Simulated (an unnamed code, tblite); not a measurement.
Cost and result up the ladder for C6H4 (10 atoms). The state is a singlet with charge 0. Geometry: B3LYP-D4/def2-SVP.

```
atom   x (Å)   y (Å)   z (Å)
  C1   0.391   0.456  -0.957
  C2   0.989  -0.683  -0.444
  C3  -0.772   0.824   0.033
  C4   0.309  -1.034   0.747
  C5  -0.450   1.509  -1.089
  C6  -0.746  -0.134   1.033
  H7   0.566  -1.898   1.370
  H8  -0.708   2.372  -1.712
  H9   1.835  -1.220  -0.873
 H10  -1.414  -0.192   1.893
```

The unnamed code on 4 threads of Arm Neoverse N1 on a shared host; xTB runs through tblite. Times are rough, summed over both states, and most runs start from the orbitals of an earlier one. ωB97M-V/def2-TZVP serves as the yardstick here, not as an exact answer. The other state is a triplet at its own geometry.

The xTB rows come from tblite. The structure comes from a short search, and lower isomers may exist.

Run but left out: MP2/def2-TZVP (triplet: ⟨S²⟩ 2.26, where a pure state has 2.00).

xTB has no spin-polarisation term.

| level | functions | wall time | triplet − singlet (eV) | difference from ωB97M-V/def2-TZVP (eV) |
| --- | --- | --- | --- | --- |
| GFN2-xTB | 28 | – | 3.61 | 0.67 |
| GFN1-xTB | 32 | – | 3.43 | 0.48 |
| PBE-D4/def2-TZVP | 210 | 7.3 s | 2.86 | -0.09 |
| PBE0-D4/def2-TZVP (with forces) | 210 | 14 s | 2.79 | -0.15 |
| r2SCAN-D4/def2-TZVP | 210 | 16 s | 2.71 | -0.23 |
| r2SCAN0-D4/def2-TZVP | 210 | 20 s | 2.65 | -0.30 |
| ωB97M-V/def2-TZVP | 210 | 31 s | 2.94 | 0.00 |
